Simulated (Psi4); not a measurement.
**Si2NH6 (SMILES [SiH2]N[SiH3]): USVWN5/cc-pVDZ**

What is the vertical ionisation energy of Si2NH6 at USVWN5/cc-pVDZ? 

The calculation is run with Psi4 1.11.

## (1) The system as given

The species is Si2NH6 (9 atoms), meant as a doublet with charge 0. SMILES: `[SiH2]N[SiH3]`. The shape is that of a PBE0-D4/def2-TZVP optimisation. This is one conformer, not always the lowest.

Bond lengths: Si1–N2 1.730 Å, N2–Si3 1.731 Å, Si1–H4 1.491 Å, Si1–H5 1.494 Å, N2–H6 1.011 Å, Si3–H7 1.488 Å, Si3–H8 1.483 Å, Si3–H9 1.488 Å. Some angles: Si1–N2–Si3 128.1°, Si1–N2–H6 115.1°, Si3–N2–H6 116.2°, N2–Si1–H4 107.7°, N2–Si1–H5 108.7°, N2–Si3–H7 111.1°, N2–Si3–H8 107.0°, N2–Si3–H9 112.0°, H4–Si1–H5 110.7°, H7–Si3–H8 109.8°.

## (2) Energy and gradient at USVWN5/cc-pVDZ

The input, h6nsi2.inp:

```
memory 2200 mb

molecule molecule1 {
  0 2
  Si
  N 1 1.729579
  Si 2 1.730569 1 128.06397
  H 1 1.490996 2 107.66373 3 -30.47035
  H 1 1.49446 4 110.67364 2 118.70779
  H 2 1.011092 1 115.06975 4 159.24056
  H 3 1.487678 2 111.05196 6 -62.8155
  H 3 1.483312 7 109.7886 2 118.0655
  H 3 1.488286 8 109.51032 7 -117.82574
  units angstrom
  symmetry c1
  no_reorient
  no_com
}

set basis cc-pVDZ
set reference uks
set puream true
set e_convergence 1e-09
set d_convergence 1e-08
set scf_type pk
set dft_radial_points 99
set dft_spherical_points 590
set maxiter 100

gradient('scf', dft_functional={"name": "SVWN5", "x_functionals": {"LDA_X": {}}, "c_functionals": {"LDA_C_VWN": {}}})
```

The run is started by

```sh
psi4 h6nsi2.inp h6nsi2.out -n 1
```

h6nsi2.out:

```text
[...]
  Running in c1 symmetry.
[...]
  Nuclear repulsion =  147.533664529190872
[...]
  Multiplicity = 2
[...]
  Nalpha       = 21
  Nbeta        = 20
[...]
    Number of basis functions: 80
[...]
   @UKS iter   1:  -634.11483359040278    3.32470e-02   1.10016e-02 ADIIS/DIIS
[...]
   @UKS iter  13:  -634.49114161218756   -1.47793e-12   3.55032e-09 DIIS
[...]
   @S^2 Observed:                7.509863113E-01
[...]
    Orbital Energies [Eh]
    ---------------------
    Alpha Occupied:
       1A    -65.138209     2A    -65.132231     3A    -13.863073
       4A     -5.037683     5A     -5.030766     6A     -3.479984
       7A     -3.478110     8A     -3.477694     9A     -3.473156
      10A     -3.472399    11A     -3.470746    12A     -0.780734
      13A     -0.508013    14A     -0.488117    15A     -0.401966
      16A     -0.349786    17A     -0.327725    18A     -0.309900
      19A     -0.298203    20A     -0.260745    21A     -0.151899
    Alpha Virtual:
      22A     -0.028436    23A      0.019594    24A      0.025618
      25A      0.036709    26A      0.044897    27A      0.058363
[...]
  @UKS Final Energy:  -634.49114161218756
   => Energetics <=
    Nuclear Repulsion Energy =            147.5336645291908724
    One-Electron Energy =               -1173.7058753344431352
    Two-Electron Energy =                 439.7837318869233627
    DFT Exchange-Correlation Energy =     -48.1026626938586830
    Empirical Dispersion Energy =           0.0000000000000000
    VV10 Nonlocal Energy =                  0.0000000000000000
    Total Energy =                       -634.4911416121875618
  UHF NO Occupations:
  HONO-2 :   19  A 1.9999079
  HONO-1 :   20  A 1.9997018
[...]
 Multipole Moments:
 ------------------------------------------------------------------------------------
     Multipole            Electronic (a.u.)      Nuclear  (a.u.)        Total (a.u.)
 ------------------------------------------------------------------------------------
 L = 1.  Multiply by 2.5417464519 to convert [e a0] to [Debye]
 Dipole X            :         -1.1143093            1.1036182           -0.0106912
 Dipole Y            :          1.2452606           -0.9848027            0.2604579
 Dipole Z            :         -1.1019356            1.4950531            0.3931175
 Magnitude           :                                                    0.4716927
[...]
  -Total Gradient:
     Atom            X                  Y                   Z
    ------   -----------------  -----------------  -----------------
       1        0.010598605328    -0.000024092419     0.009813149627
       2       -0.003857587774     0.003840888612     0.001595449054
       3        0.000538672703     0.003184440370    -0.003429434022
       4       -0.004747998661     0.007374040365     0.001593527227
       5       -0.004701961926    -0.007165128734     0.001975024009
       6        0.002552541394    -0.014117328969    -0.006765695441
       7       -0.006739124927    -0.000506083787    -0.005717155708
       8       -0.001134705324     0.006572548246     0.005285693119
       9        0.007494594694     0.000843900171    -0.004353352886
[...]
```

Run time: 26 s. Hardware: 1 thread of Intel Xeon 6975P-C (Granite Rapids), shared host; peak memory 0.66 GiB.

## (3) The singlet cation: the energy at SVWN5/cc-pVDZ

The input, h6nsi2.xyz:

```xyz
9
H6NSi2
Si    -1.200900     0.925300    -0.948400
N      0.196900     0.625800     0.025200
Si     0.611700    -0.820500     0.880200
H     -1.616500    -0.372000    -1.554500
H     -0.842900     1.913400    -2.010900
H      0.764100     1.439300     0.222200
H      1.982600    -1.276500     0.525400
H     -0.378200    -1.853400     0.488500
H      0.571600    -0.627700     2.355400
```

The input, run.py:

```python
import psi4

psi4.set_memory(2200000000)
psi4.set_num_threads(1)
psi4.core.set_output_file('psi4.out', False)

with open('h6nsi2.xyz') as f:
    atoms = ''.join(f.readlines()[2:])
geom = psi4.geometry('1 1\n' + atoms + 'symmetry c1\nno_reorient\nno_com')

psi4.set_options({
    'basis': 'cc-pVDZ',
    'puream': True,
    'e_convergence': 1e-09,
    'd_convergence': 1e-08,
    'scf_type': 'pk',
    'dft_radial_points': 99,
    'dft_spherical_points': 590,
})

result, w = psi4.energy('scf', dft_functional={"name": "SVWN5", "x_functionals": {"LDA_X": {}}, "c_functionals": {"LDA_C_VWN": {}}}, molecule=geom, return_wfn=True)
psi4.oeprop(w, 'LOWDIN_CHARGES', 'MAYER_INDICES', 'QUADRUPOLE', title='SCF')
print('E =', round(result, 9))
```

The run is started by

```sh
python run.py
```

psi4.out:

```text
[...]
  Running in c1 symmetry.
[...]
  Nuclear repulsion =  147.533691464414431
[...]
  Multiplicity = 1
[...]
  Nalpha       = 20
  Nbeta        = 20
[...]
    Number of basis functions: 80
[...]
   @RKS iter   1:  -633.87292455300644    2.75157e-01   1.04092e-02 DIIS/ADIIS
[...]
   @RKS iter  13:  -634.22343396430051   -1.13687e-13   1.91420e-09 DIIS
[...]
    Orbital Energies [Eh]
    ---------------------
    Doubly Occupied:
       1A    -65.407686     2A    -65.316086     3A    -14.113561
       4A     -5.303219     5A     -5.217870     6A     -3.748299
       7A     -3.743625     8A     -3.741238     9A     -3.661443
      10A     -3.657263    11A     -3.657008    12A     -1.013309
      13A     -0.728087    14A     -0.704187    15A     -0.615143
      16A     -0.564571    17A     -0.535631    18A     -0.528087
      19A     -0.478030    20A     -0.459513
[...]
  @RKS Final Energy:  -634.22343396430051
   => Energetics <=
    Nuclear Repulsion Energy =            147.5336914644144315
    One-Electron Energy =               -1164.6268585642167182
    Two-Electron Energy =                 430.6692896010475238
    DFT Exchange-Correlation Energy =     -47.7995564655457557
    Empirical Dispersion Energy =           0.0000000000000000
    VV10 Nonlocal Energy =                  0.0000000000000000
    Total Energy =                       -634.2234339643005114
[...]
 Multipole Moments:
 ------------------------------------------------------------------------------------
     Multipole            Electronic (a.u.)      Nuclear  (a.u.)        Total (a.u.)
 ------------------------------------------------------------------------------------
 L = 1.  Multiply by 2.5417464519 to convert [e a0] to [Debye]
 Dipole X            :         11.0984716          -12.0749720           -0.9765004
 Dipole Y            :         -8.3360531            9.5826122            1.2465592
 Dipole Z            :          0.7946938           -1.4216410           -0.6269471
 Magnitude           :                                                    1.7030929
 L = 2.  Multiply by 1.3450342976 to convert [e a0^2] to [Debye ang]
 Quadrupole XX       :       -138.4224959          121.4447052          -16.9777907
 Quadrupole XY       :         82.0410783          -85.0666232           -3.0255448
[...]
```

The script printed:

```text
E = -634.223433964
```

It took 11 s on 1 thread of Intel Xeon 6975P-C (Granite Rapids), shared host; peak memory 0.67 GiB.

## (4) Outcome

Level: USVWN5/cc-pVDZ.

| quantity | value |
| --- | --- |
| doublet Si2NH6: total energy | -634.49114 Eh |
| doublet Si2NH6: dipole moment | 1.20 D |
| doublet Si2NH6: HOMO energy (highest over α and β) | -4.13 eV |
| doublet Si2NH6: LUMO energy (lowest over α and β) | -3.05 eV |
| doublet Si2NH6: ⟨S²⟩ | 0.751 |
| doublet Si2NH6: largest force on an atom | 0.816 eV/Å |
| singlet cation: total energy | -634.22343 Eh |
| singlet cation: HOMO energy | -12.50 eV |
| singlet cation: LUMO energy | -10.35 eV |
| singlet cation: HOMO–LUMO gap | 2.16 eV |
| vertical ionisation energy (to the singlet cation) | 7.285 eV |

In words: The vertical ionisation energy comes to 7.28 eV (703 kJ/mol). The largest force (doublet Si2NH6) is 0.82 eV/Å: the shape isn't a stationary point for this species at this level. Only the singlet of the ionised species was computed; a triplet could lie lower. With no_com the log's rotational constants are taken about the origin, not the centre of mass, so they aren't the molecule's.
